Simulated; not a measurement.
Candidate structures of SiC, relaxed level by level: 2H-SiC; 3C-SiC; 6H-SiC (P6₃mc, No. 186); SiC (model structure, from the alpha GeTe type, Fm-3m, No. 225). Levels: PBEsol (plane waves, PAW), r²SCAN (plane waves, PAW).

Q: Rank the structures in energy at 0 K, level by level.

A: Lowest: PBEsol, 6H-SiC (P6₃mc, No. 186) (within 10 meV/atom of 3C-SiC and 2H-SiC, too close to call); r²SCAN, 6H-SiC (P6₃mc, No. 186) (within 10 meV/atom of 3C-SiC and 2H-SiC, too close to call). Energies above the lowest of these candidates, meV/atom:

| structure | PBEsol | r²SCAN |
|---|---|---|
| 6H-SiC (P6₃mc, No. 186) | 0 | 0 |
| 3C-SiC | 1 | 0 |
| 2H-SiC | 3 | 4 |
| SiC (model structure, from the alpha GeTe type, Fm-3m, No. 225) | 657 | 824 |

Static-lattice energies; unlike cells have unlike k meshes, which leaves some meV/atom of uncertainty, and other structures than these can lie lower.

Note: the model structure's relaxation could not lower the start's symmetry, so its cell can be a saddle point above a distorted one.

The model structure started from the rhombohedral alpha GeTe type and relaxed to the cubic rocksalt structure, which is SiC's high-pressure form.
